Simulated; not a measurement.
System: CH₃S, charge 0, doublet. CH3S (SMILES C[S], doublet).
wB97X-D3(BJ)/def2-SVP geometry:
```xyz
5

C     -0.0602    -0.0174     1.0991
S      0.0303     0.0107    -0.6899
H     -0.5714     0.8705     1.5007
H     -0.5332    -0.9374     1.4742
H      0.9805    -0.0008     1.4699
```
Charge 0, spin multiplicity 2.

Hartree-Fock and CCSD correlation energies in hartree. Open shells are spin-unrestricted; no spin-orbit coupling. Cores are frozen in correlated methods. No relativity.

| basis | X | E(HF) | E(corr, CCSD) |
|---|---|---|---|
| cc-pV(T+d)Z | 3 | -437.15287 | -0.36056 |
| cc-pV(Q+d)Z | 4 | -437.15908 | -0.38119 |
| cc-pV(5+d)Z | 5 | -437.16039 | withheld |

Task: Fit E(corr) = E∞ + A/X³ to X = 3 and 4, predict X = 5, and compare with the run.

Result: A = (-0.36056 - (-0.38119))/(1/27 - 1/64) = 0.9635; E∞ = -0.38119 - A/64 = -0.39624; at X = 5, E∞ + A/125 = -0.38854. The run gave -0.38790, 0.64 mEh above the prediction. The same form on X = 4 and 5 gives E∞ = -0.39494, 1.30 mEh above the first estimate.
